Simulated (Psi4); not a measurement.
**One shape, several levels: singlet [CH3S2]+**

Wanted: a comparison of 3 runs (B2PLYP/def2-SVPD, wB97M-V/def2-SVPD, wB97X/def2-SVPD) of singlet [CH3S2]+. 

Program for the calculation: Psi4 1.11.

### Step 1. The structure to begin with

[CH3S2]+: 6 atoms, total charge +1, spin state singlet. As SMILES of the parent species, `CS[S]`. Geometry: relaxed at PBE0-D4/def2-TZVP. That shape belongs to the parent species and isn't relaxed for this state.

Bond lengths: C1–S2 1.804 Å, S2–S3 1.944 Å, C1–H4 1.092 Å, C1–H5 1.089 Å, C1–H6 1.089 Å. Angles: C1–S2–S3 106.2°, S2–C1–H4 107.3°, S2–C1–H5 109.6°, S2–C1–H6 109.6°, H4–C1–H5 110.1°, H4–C1–H6 110.1°, H5–C1–H6 110.1°.

### Step 2. A single-point energy at B2PLYP/def2-SVPD (density fitting for correlation) (run 1)

The input, input.in:

```
memory 1600 MB

molecule {
  1 1
  C     -0.63967229     0.84092813    -0.35318981
  S      0.05234541    -1.59001556     1.93375674
  S      3.03867961    -3.33612250     0.69863175
  H     -2.31245786     1.84890804     0.31142687
  H      0.95582347     2.13444566    -0.49208468
  H     -1.01497190    -0.01927521    -2.18546826
  units bohr
  symmetry c1
}

set {
  puream true
  e_convergence 1e-09
  d_convergence 1e-08
  scf_type pk
  dft_radial_points 99
  dft_spherical_points 590
  num_frozen_docc 11
}

result, w = energy('b2plyp/def2-SVPD', return_wfn=True)
```

Run with:

```sh
$ psi4 -n 1 input.in input.out
```

input.out:

```text
[...]
  Running in c1 symmetry.
[...]
  Nuclear repulsion =  142.558683753889426
[...]
  Multiplicity = 1
[...]
  Nalpha       = 20
  Nbeta        = 20
[...]
    Number of basis functions: 98
[...]
   @RKS iter   1:  -835.12945291011420    1.26145e-01   4.03006e-03 ADIIS/DIIS
[...]
   @RKS iter  12:  -835.21879062203084   -2.95586e-12   1.96496e-09 DIIS
[...]
  @RKS Final Energy:  -835.21879062203084
   => Energetics <=
    Nuclear Repulsion Energy =            142.5586837538894258
    One-Electron Energy =               -1424.4895027392788052
    Two-Electron Energy =                 474.1558002325588177
    DFT Exchange-Correlation Energy =     -27.4437718692003187
    Empirical Dispersion Energy =           0.0000000000000000
    VV10 Nonlocal Energy =                  0.0000000000000000
    Total Energy =                       -835.2187906220308378
[...]
 Multipole Moments:
 ------------------------------------------------------------------------------------
     Multipole            Electronic (a.u.)      Nuclear  (a.u.)        Total (a.u.)
 ------------------------------------------------------------------------------------
 L = 1.  Multiply by 2.5417464519 to convert [e a0] to [Debye]
 Dipole X            :          2.4413272           -2.8375711           -0.3962439
 Dipole Y            :         -4.0160214            4.6512847            0.6352633
 Dipole Z            :          2.2770514           -2.6258264           -0.3487750
 Magnitude           :                                                    0.8259616
[...]
```

Run time: 10 s. Hardware: 1 thread of Intel Xeon 6975P-C (Granite Rapids), shared host; peak memory 0.82 GiB.

### Step 3. The energy at wB97M-V/def2-SVPD (run 2)

The input, job.json:

```json
{
 "schema_name": "qcschema_input",
 "schema_version": 1,
 "molecule": {
  "schema_name": "qcschema_molecule",
  "schema_version": 2,
  "symbols": ["C", "S", "S", "H", "H", "H"],
  "geometry": [-0.63967229, 0.84092813, -0.35318981, 0.05234541, -1.59001556, 1.93375674, 3.03867961, -3.3361225, 0.69863175, -2.31245786, 1.84890804, 0.31142687, 0.95582347, 2.13444566, -0.49208468, -1.0149719, -0.01927521, -2.18546826],
  "molecular_charge": 1,
  "molecular_multiplicity": 1,
  "fix_symmetry": "c1",
  "fix_com": true,
  "fix_orientation": true
 },
 "driver": "energy",
 "model": {
  "method": "wb97m-v",
  "basis": "def2-SVPD"
 },
 "keywords": {
  "puream": true,
  "e_convergence": 1e-09,
  "d_convergence": 1e-08,
  "scf_type": "pk",
  "dft_radial_points": 99,
  "dft_spherical_points": 590
 }
}
```

Run with:

```sh
$ psi4 --qcschema job.json -n 1 --memory 1600MB
```

stdout:

```text
[...]
  Running in c1 symmetry.
[...]
  Nuclear repulsion =  142.558683753889426
[...]
  Multiplicity = 1
[...]
  Nalpha       = 20
  Nbeta        = 20
[...]
    Number of basis functions: 98
[...]
   @RKS iter   1:  -835.51996261340048    1.10141e-01   4.03077e-03 DIIS/ADIIS
[...]
   @RKS iter  12:  -835.61319588533729   -2.58069e-11   5.15390e-09 DIIS
[...]
  @RKS Final Energy:  -835.61319588533729
   => Energetics <=
    Nuclear Repulsion Energy =            142.5586837538894258
    One-Electron Energy =               -1424.4992392064168598
    Two-Electron Energy =                 490.0023072436754887
    DFT Exchange-Correlation Energy =     -43.8394974833244575
    Empirical Dispersion Energy =           0.0000000000000000
    VV10 Nonlocal Energy =                  0.1645498068391008
    Total Energy =                       -835.6131958853372907
[...]
 Multipole Moments:
 ------------------------------------------------------------------------------------
     Multipole            Electronic (a.u.)      Nuclear  (a.u.)        Total (a.u.)
 ------------------------------------------------------------------------------------
 L = 1.  Multiply by 2.5417464519 to convert [e a0] to [Debye]
 Dipole X            :        -42.5285340           43.2467603            0.7182263
 Dipole Y            :         68.6295416          -69.8085617           -1.1790201
 Dipole Z            :        -36.9910987           37.6329509            0.6418522
 Magnitude           :                                                    1.5224689
[...]
```

The result, in JSON:

```text
{
 "driver": "energy",
 "model": {
  "method": "wb97m-v",
  "basis": "def2-SVPD"
 },
 "success": true,
 "return_result": -835.6131958853373,
 "properties": {
  "calcinfo_nbasis": 98,
  "calcinfo_nmo": 98,
  "calcinfo_nalpha": 20,
  "calcinfo_nbeta": 20,
  "calcinfo_natom": 6,
  "nuclear_repulsion_energy": 142.55868375388943,
  "return_energy": -835.6131958853373,
  "scf_one_electron_energy": -1424.4992392064169,
  "scf_two_electron_energy": 490.0023072436755,
  "scf_vv10_energy": 0.16454980683910075,
  "scf_xc_energy": -43.83949748332446,
  "scf_dipole_moment": [0.7182263378548157, -1.1790200722066686, 0.6418522088392322],
  "scf_total_energy": -835.6131958853373,
  "scf_iterations": 12
 }
}
```

Wall time 67 s (1 thread of Intel Xeon 6975P-C (Granite Rapids), shared host); peak memory 0.93 GiB.

### Step 4. Energy and gradient at wB97X/def2-SVPD (run 3)

The input, calc.py:

```python
import psi4

psi4.set_memory('1600 MB')
psi4.set_num_threads(1)
psi4.core.set_output_file('run.log', False)

geom = psi4.geometry("""
1 1
C
S 1 1.803749
S 2 1.943789 1 106.16902
H 1 1.09169 2 107.2734 3 -179.84282
H 1 1.089397 4 110.06938 2 -119.22639
H 1 1.089391 5 110.10764 4 121.51443
symmetry c1
""")

psi4.set_options({
    'basis': 'def2-SVPD',
    'puream': True,
    'e_convergence': 1e-09,
    'd_convergence': 1e-08,
    'scf_type': 'pk',
    'dft_radial_points': 99,
    'dft_spherical_points': 590,
})

e, wfn = psi4.gradient('wb97x', molecule=geom, return_wfn=True)
psi4.oeprop(wfn, 'WIBERG_LOWDIN_INDICES', 'QUADRUPOLE', 'LOWDIN_CHARGES', title='WB97X')
print('gradient / Eh bohr^-1')
print(e.np.round(6))
print(f'energy = {wfn.energy():.10f} Eh')
```

Run with:

```sh
$ python calc.py
```

run.log:

```text
[...]
  Running in c1 symmetry.
[...]
  Nuclear repulsion =  142.558706221968379
[...]
  Multiplicity = 1
[...]
  Nalpha       = 20
  Nbeta        = 20
[...]
    Number of basis functions: 98
[...]
   @RKS iter   1:  -835.56642846968339    8.93074e-02   3.88558e-03 ADIIS/DIIS
[...]
   @RKS iter  12:  -835.65533222814793   -2.27374e-11   5.31240e-09 DIIS
[...]
  @RKS Final Energy:  -835.65533222814793
   => Energetics <=
    Nuclear Repulsion Energy =            142.5587062219683787
    One-Electron Energy =               -1424.6237401061805485
    Two-Electron Energy =                 489.7450999084138630
    DFT Exchange-Correlation Energy =     -43.3353982523495418
    Empirical Dispersion Energy =           0.0000000000000000
    VV10 Nonlocal Energy =                  0.0000000000000000
    Total Energy =                       -835.6553322281479268
[...]
  -Total Gradient:
     Atom            X                  Y                   Z
    ------   -----------------  -----------------  -----------------
       1       -0.000066819820    -0.005623910179    -0.007879683214
       2        0.000018055296     0.043938567817    -0.003758807139
       3       -0.000000340693    -0.041201883155     0.009593102462
       4       -0.000006056086    -0.005374687447     0.000190998425
       5       -0.006222110742     0.004145133929     0.000951237395
       6        0.006276728132     0.004116633875     0.000934639216
[...]
```

On the terminal:

```text
gradient / Eh bohr^-1
[[-6.7000e-05 -5.6240e-03 -7.8800e-03]
 [ 1.8000e-05  4.3939e-02 -3.7590e-03]
 [-0.0000e+00 -4.1202e-02  9.5930e-03]
 [-6.0000e-06 -5.3750e-03  1.9100e-04]
 [-6.2220e-03  4.1450e-03  9.5100e-04]
 [ 6.2770e-03  4.1170e-03  9.3500e-04]]
energy = -835.6553322281 Eh
```

Run time: 19 s. Hardware: 1 thread of Intel Xeon 6975P-C (Granite Rapids), shared host; peak memory 0.91 GiB.

### Step 5. The series

```csv
run,level,fitting correlation,frozen core orbitals,energy (Eh),HOMO energy (eV),LUMO energy (eV),HOMO–LUMO gap (eV),wall time
1,B2PLYP/def2-SVPD (density fitting for correlation),density fitting,11,-835.364379,-15.07,-10.01,5.06,10 s
2,wB97M-V/def2-SVPD,–,0,-835.613196,-16.18,-9.13,7.05,67 s
3,wB97X/def2-SVPD,–,0,-835.655332,-16.39,-9.23,7.17,19 s
```

### Step 6. Outcome

```
                       quantity          value
            run 3: total energy  -835.65533 Eh
             run 3: HOMO energy      -16.39 eV
             run 3: LUMO energy       -9.23 eV
           run 3: HOMO–LUMO gap        7.17 eV
run 3: largest force on an atom     2.268 eV/Å
```

In words: The HOMO–LUMO gap runs from 5.06 eV (B2PLYP/def2-SVPD) to 7.17 eV (wB97X/def2-SVPD). A double hybrid's value is that of its SCF part. Totals of different functionals can't be ranked against each other. All runs together took 96 s, the longest 67 s.
